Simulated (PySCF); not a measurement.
Potential energy curve for SMILES FC(F)F. The C1–F5 bond (C1 also carries F, F, H; F5 carries nothing else) is varied alone, starting from the PBE0/def2-TZVP optimised geometry.

UHF/6-31G (PySCF); RHF/6-31G (PySCF); UKS-PBE = unrestricted PBE/6-31G (PySCF); RKS-PBE = PySCF 2.14.0 with restricted PBE/6-31G; UKS-PBE0 = unrestricted PBE0/6-31G (PySCF); RKS-PBE0 = PySCF 2.14.0 with restricted PBE0/6-31G; UKS-M06-2X = PySCF 2.14.0 with unrestricted M06-2X/6-31G; RKS-M06-2X = restricted M06-2X/6-31G (PySCF); UKS-B3LYP/6-31G* = unrestricted B3LYP/6-31G*, spherical d (PySCF 2.14.0); RKS-B3LYP/6-31G* = restricted B3LYP/6-31G*, spherical d (PySCF); UKS-B3LYP/3-21G = PySCF with unrestricted B3LYP/3-21G; RKS-B3LYP/3-21G = PySCF with restricted B3LYP/3-21G; UKS-BP86/6-31G* = PySCF with unrestricted BP86/6-31G*, spherical d; RKS-BP86/6-31G* = restricted BP86/6-31G*, spherical d (PySCF 2.14.0).

Scanned distances (Å): 1.07, 1.14, 1.19, 1.27, 1.30, 1.33, 1.37, 1.41, 1.46, 1.55, 1.66, 1.80, 2.01, 2.17, 2.42, 2.69, 2.94, 3.26, 3.59, 4.02, 4.67.

Problem. Where does the unrestricted solution first break spin symmetry (<S²> of 0.01 or more)?

Solution. UHF: between 1.66 and 1.80 Å; UKS-PBE: between 2.17 and 2.42 Å; UKS-PBE0: between 2.01 and 2.17 Å; UKS-M06-2X: between 2.01 and 2.17 Å; UKS-B3LYP/6-31G*: between 2.01 and 2.17 Å; UKS-B3LYP/3-21G: between 2.01 and 2.17 Å; UKS-BP86/6-31G*: between 2.17 and 2.42 Å.

```
R / Å  <S²> UHF  E(RHF) − E(UHF) / mEh  <S²> UKS-PBE  E(RKS-PBE) − E(UKS-PBE) / mEh  <S²> UKS-PBE0  E(RKS-PBE0) − E(UKS-PBE0) / mEh  <S²> UKS-M06-2X  E(RKS-M06-2X) − E(UKS-M06-2X) / mEh  <S²> UKS-B3LYP/6-31G*  E(RKS-B3LYP/6-31G*) − E(UKS-B3LYP/6-31G*) / mEh  <S²> UKS-B3LYP/3-21G  E(RKS-B3LYP/3-21G) − E(UKS-B3LYP/3-21G) / mEh  <S²> UKS-BP86/6-31G*  E(RKS-BP86/6-31G*) − E(UKS-BP86/6-31G*) / mEh
-----  --------  ---------------------  ------------  -----------------------------  -------------  -------------------------------  ---------------  -----------------------------------  ---------------------  -----------------------------------------------  --------------------  ---------------------------------------------  --------------------  ---------------------------------------------
1.07       0.00                    0.0          0.00                            0.0           0.00                              0.0             0.00                                  0.0                   0.00                                              0.0                  0.00                                            0.0                  0.00                                            0.0
1.14       0.00                    0.0          0.00                            0.0           0.00                              0.0             0.00                                  0.0                   0.00                                              0.0                  0.00                                            0.0                  0.00                                            0.0
1.19       0.00                    0.0          0.00                            0.0           0.00                              0.0             0.00                                  0.0                   0.00                                              0.0                  0.00                                            0.0                  0.00                                            0.0
1.27       0.00                    0.0          0.00                            0.0           0.00                              0.0             0.00                                  0.0                   0.00                                              0.0                  0.00                                            0.0                  0.00                                            0.0
1.30       0.00                    0.0          0.00                            0.0           0.00                              0.0             0.00                                  0.0                   0.00                                              0.0                  0.00                                            0.0                  0.00                                            0.0
1.33       0.00                    0.0          0.00                            0.0           0.00                              0.0             0.00                                  0.0                   0.00                                              0.0                  0.00                                            0.0                  0.00                                            0.0
1.37       0.00                    0.0          0.00                            0.0           0.00                              0.0             0.00                                  0.0                   0.00                                              0.0                  0.00                                            0.0                  0.00                                            0.0
1.41       0.00                    0.0          0.00                            0.0           0.00                              0.0             0.00                                  0.0                   0.00                                              0.0                  0.00                                            0.0                  0.00                                            0.0
1.46       0.00                    0.0          0.00                            0.0           0.00                              0.0             0.00                                  0.0                   0.00                                              0.0                  0.00                                            0.0                  0.00                                            0.0
1.55       0.00                    0.0          0.00                            0.0           0.00                              0.0             0.00                                  0.0                   0.00                                              0.0                  0.00                                            0.0                  0.00                                            0.0
1.66       0.00                    0.0          0.00                            0.0           0.00                              0.0             0.00                                  0.0                   0.00                                              0.0                  0.00                                            0.0                  0.00                                            0.0
1.80       0.19                    1.4          0.00                            0.0           0.00                              0.0             0.00                                  0.0                   0.00                                              0.0                  0.00                                            0.0                  0.00                                            0.0
2.01       0.66                   26.6          0.00                            0.0           0.00                              0.0             0.00                                  0.0                   0.00                                              0.0                  0.00                                            0.0                  0.00                                            0.0
2.17       0.82                   53.6          0.00                            0.0           0.18                              1.1             0.21                                  0.8                   0.04                                              0.1                  0.09                                            0.2                  0.00                                            0.0
2.42       0.93                   95.5          0.06                            0.1           0.53                             11.6             0.65                                 17.0                   0.42                                              6.8                  0.50                                            9.1                  0.05                                            0.0
2.69       0.98                  135.3          0.43                            4.5           0.72                             26.4             0.84                                 38.5                   0.63                                             18.7                  0.71                                           24.0                  0.41                                            4.3
2.94       0.99                  166.4          0.59                              —           0.82                             39.4             0.92                                 56.6                   0.75                                             29.6                  0.83                                           37.5                  0.58                                           10.3
3.26       1.01                  198.4          0.71                              —           0.90                             53.4             0.98                                 76.0                   0.83                                             41.5                  0.91                                           51.8                  0.69                                           17.3
3.59       1.01                  222.9          0.76                              —           0.95                             64.4             1.00                                 91.6                   0.88                                             50.8                  0.95                                           62.5                  0.75                                           22.8
4.02       1.01                  244.1          0.80                              —           0.99                             74.0             1.00                                105.4                   0.92                                             58.8                  0.99                                           70.8                  0.79                                           27.2
4.67       1.01                  262.5          0.83                              —           1.00                             81.9             1.00                                117.0                   0.95                                             65.2                  1.00                                           76.4                  0.81                                           30.2
```

Dashes: no converged value, or the column stops at the first point that the program doubted or that broke a chosen test of continuity, which isn't proof of a fault.
